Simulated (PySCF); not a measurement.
# Deprotonation sites of 2-propanethiol

Molecule: 2-propanethiol, `CC(C)S` (C3H8S). Atom numbers as in the mapped SMILES `[CH3:1][CH:2]([CH3:3])[SH:4]`.

Computed at ωB97X-D3(BJ)/ma-def2-TZVP // PBE0-D3(BJ)/ma-def2-SVP with PySCF (density fitting, grid level 2). The prefix ma- adds one diffuse s and one diffuse p function on all atoms but H. Thermal corrections: PBE0-D3(BJ)/ma-def2-SVP frequencies, unscaled, ideal gas at 298.15 K and 1 bar, quasi-RRHO entropy.

| site | product | ΔH(acid) / kcal/mol | ΔG(acid) / kcal/mol | gas share | above best in DMF / kcal/mol |
| --- | --- | --- | --- | --- | --- |
| S4 (thiol sulfur) | `CC(C)[S-]` | 357.6 | 350.5 | > 99.9 % | 0.00 |
| C2 (methine carbon) | `C[C-](C)S` | 395.8 | 388.4 | < 0.1 % | 46.40 |

ΔH and ΔG refer to AH → A⁻ + H⁺ in the gas phase. Shares are Boltzmann weights among the listed products; an error of 10 kJ/mol changes a ratio about 56-fold. Sites whose products fell apart, merged with another or lost in a GFN2-xTB screen aren't listed. Values in solvent are IEF-PCM free energies relative to the most favourable product.

Among these, S4 (thiol sulfur) wins by 37.9 kcal/mol in gas-phase free energy over C2.

In DMF the product from S4 is solvated 59.8 kcal/mol more strongly than the parent (electrostatics only).

Vertical detachment energies of the anions: `C[C-](C)S` 1.10 eV.

Measured values (NIST Chemistry WebBook, evaluated or the median of agreeing entries): deprotonation enthalpy (ΔH) 1479 kJ/mol (computed 1496, difference 17); gas-phase acidity (ΔG) 1452 kJ/mol (computed 1467, difference 15). These are compared with the most favourable site that keeps the skeleton.

Known limits: C1 is not listed: the run failed or kept an imaginary mode, or the ion rearranged or equalled another.

The PySCF run behind this (12 atoms in its input) needed 17 min on one thread of Arm Neoverse V1, with a peak memory of 0.71 GiB. The host was shared with other jobs, which can slow a run.
